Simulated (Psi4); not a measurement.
**CH4O (methanol): B2PLYP/def2-TZVP (density fitting for correlation)**

Aim: the energy change on altering one bond length of CH4O (methanol) at B2PLYP/def2-TZVP (density fitting for correlation), from 2 runs. 

The results are computed with Psi4 1.11.

### 1 The molecule

CH4O: 6 atoms, total charge 0, spin state singlet. SMILES: `CO`. Geometry: relaxed at PBE0-D4/def2-TZVP.

Bond lengths: C1–O2 1.409 Å, C1–H3 1.090 Å, C1–H4 1.097 Å, C1–H5 1.097 Å, O2–H6 0.959 Å. Angles: C1–O2–H6 108.5°, O2–C1–H3 107.0°, O2–C1–H4 112.4°, O2–C1–H5 112.4°, H3–C1–H4 108.1°, H3–C1–H5 108.1°, H4–C1–H5 108.6°.

### 2 A single-point energy at B2PLYP/def2-TZVP (density fitting for correlation)

Input file ch4o.py:

```python
import psi4

psi4.set_memory(1600000000)
psi4.set_num_threads(1)
psi4.set_output_file('psi4.out', False)

mol = psi4.geometry("""
0 1
C     -0.16705179    -0.39192920    -0.52099749
O     -0.31180481     0.59809832     1.94660688
H     -1.63404618    -1.83001078    -0.68200216
H      1.66069132    -1.29181678    -0.90555676
H     -0.51532831     1.04766416    -1.97174024
H      0.96772875     1.86799427     2.13368977
units au
symmetry c1
""")

psi4.set_options({
    'basis': 'def2-TZVP',
    'puream': True,
    'e_convergence': 1e-09,
    'd_convergence': 1e-08,
    'scf_type': 'pk',
    'dft_radial_points': 99,
    'dft_spherical_points': 590,
    'num_frozen_docc': 2,
})

e_tot, wfn = psi4.energy('b2plyp', return_wfn=True)
print(f'b2plyp energy: {e_tot:.10f} Eh')
```

Launch:

```bash
$ python ch4o.py
```

psi4.out:

```text
[...]
  Running in c1 symmetry.
[...]
  Nuclear repulsion =   40.458002640286594
[...]
  Multiplicity = 1
[...]
  Nalpha       = 9
  Nbeta        = 9
[...]
    Number of basis functions: 86
[...]
   @RKS iter   1:  -115.40799941346678   -4.26387e-01   6.51951e-03 DIIS/ADIIS
[...]
   @RKS iter  10:  -115.54205037518618   -3.53850e-12   3.87891e-09 DIIS
[...]
    Orbital Energies [Eh]
    ---------------------
    Doubly Occupied:
       1A    -19.722665     2A    -10.654668     3A     -1.163500
       4A     -0.784524     5A     -0.587828     6A     -0.516408
       7A     -0.498927     8A     -0.407864     9A     -0.351095
[...]
  @RKS Final Energy:  -115.54205037518618
   => Energetics <=
    Nuclear Repulsion Energy =             40.4580026402865940
    One-Electron Energy =                -237.2801809563048039
    Two-Electron Energy =                  88.7133388088302723
    DFT Exchange-Correlation Energy =      -7.4332108679982465
    Empirical Dispersion Energy =           0.0000000000000000
    VV10 Nonlocal Energy =                  0.0000000000000000
    Total Energy =                       -115.5420503751861787
[...]
 Multipole Moments:
 ------------------------------------------------------------------------------------
     Multipole            Electronic (a.u.)      Nuclear  (a.u.)        Total (a.u.)
 ------------------------------------------------------------------------------------
 L = 1.  Multiply by 2.5417464519 to convert [e a0] to [Debye]
 Dipole X            :         -0.1829925            0.6406786            0.4576861
 Dipole Y            :          0.6004939           -0.3895885            0.2109054
 Dipole Z            :          1.6900664           -2.1569239           -0.4668575
 Magnitude           :                                                    0.6869597
[...]
```

Standard output:

```text
b2plyp energy: -115.6763346096 Eh
```

Run time: 7.2 s. Hardware: 1 thread of AMD EPYC 9B45 (Zen 5), shared host; peak memory 0.72 GiB.

### 3 The distorted shape, same level

Input file input.dat:

```
memory 1600 mb

molecule {
  0 1
  C     -0.291520    -0.408990    -0.305399
  O     -0.368120     0.114910     1.000401
  H     -1.067820    -1.169990    -0.390599
  H      0.675680    -0.885190    -0.508899
  H     -0.475820     0.352810    -1.073099
  H      0.512100     0.988500     1.129100
  units angstrom
  symmetry c1
}

set globals {
  basis def2-TZVP
  puream true
  e_convergence 1e-09
  d_convergence 1e-08
  scf_type pk
  dft_radial_points 99
  dft_spherical_points 590
  num_frozen_docc 2
}

energy('b2plyp')
```

Launch:

```bash
$ psi4 -n 1 input.dat output.dat
```

output.dat:

```text
[...]
  Running in c1 symmetry.
[...]
  Nuclear repulsion =   39.232308465703966
[...]
  Multiplicity = 1
[...]
  Nalpha       = 9
  Nbeta        = 9
[...]
    Number of basis functions: 86
[...]
   @RKS iter   1:  -115.33338607880418   -5.00066e-01   6.71394e-03 ADIIS/DIIS
[...]
   @RKS iter  10:  -115.49403165867781   -3.00417e-11   8.27450e-09 DIIS
[...]
    Orbital Energies [Eh]
    ---------------------
    Doubly Occupied:
       1A    -19.742621     2A    -10.652893     3A     -1.126053
       4A     -0.765398     5A     -0.548828     6A     -0.513051
       7A     -0.491698     8A     -0.392049     9A     -0.345265
[...]
  @RKS Final Energy:  -115.49403165867781
   => Energetics <=
    Nuclear Repulsion Energy =             39.2323084657039658
    One-Electron Energy =                -234.9867677418976655
    Two-Electron Energy =                  87.6430309966259671
    DFT Exchange-Correlation Energy =      -7.3826033791100780
    Empirical Dispersion Energy =           0.0000000000000000
    VV10 Nonlocal Energy =                  0.0000000000000000
    Total Energy =                       -115.4940316586778124
[...]
 Multipole Moments:
 ------------------------------------------------------------------------------------
     Multipole            Electronic (a.u.)      Nuclear  (a.u.)        Total (a.u.)
 ------------------------------------------------------------------------------------
 L = 1.  Multiply by 2.5417464519 to convert [e a0] to [Debye]
 Dipole X            :         -0.3145791            0.8070977            0.4925186
 Dipole Y            :          0.4695226           -0.2244229            0.2450997
 Dipole Z            :          1.6701241           -2.1325911           -0.4624670
 Magnitude           :                                                    0.7186962
[...]
```

Run time: 7.2 s. Hardware: 1 thread of AMD EPYC 9B45 (Zen 5), shared host; peak memory 0.72 GiB.

### 4 Results

Level: B2PLYP/def2-TZVP (density fitting for correlation), 2 core orbitals frozen.

| quantity | value |
| --- | --- |
| first shape: total energy | -115.67633 Eh |
| first shape: HOMO energy (SCF part's orbitals) | -9.55 eV |
| first shape: LUMO energy (SCF part's orbitals) | 1.97 eV |
| first shape: HOMO–LUMO gap (SCF part's orbitals) | 11.52 eV |
| distorted shape: total energy | -115.63400 Eh |
| distorted shape: HOMO energy (SCF part's orbitals) | -9.40 eV |
| distorted shape: LUMO energy (SCF part's orbitals) | 0.72 eV |
| distorted shape: HOMO–LUMO gap (SCF part's orbitals) | 10.11 eV |
| energy change with the O2–H6 bond stretched from 0.959 to 1.247 Å | 1.152 eV |

With the O2–H6 bond stretched from 0.959 to 1.247 Å the energy rises by 1.15 eV (111 kJ/mol). The first shape isn't relaxed at this level, so the change isn't measured from a minimum.
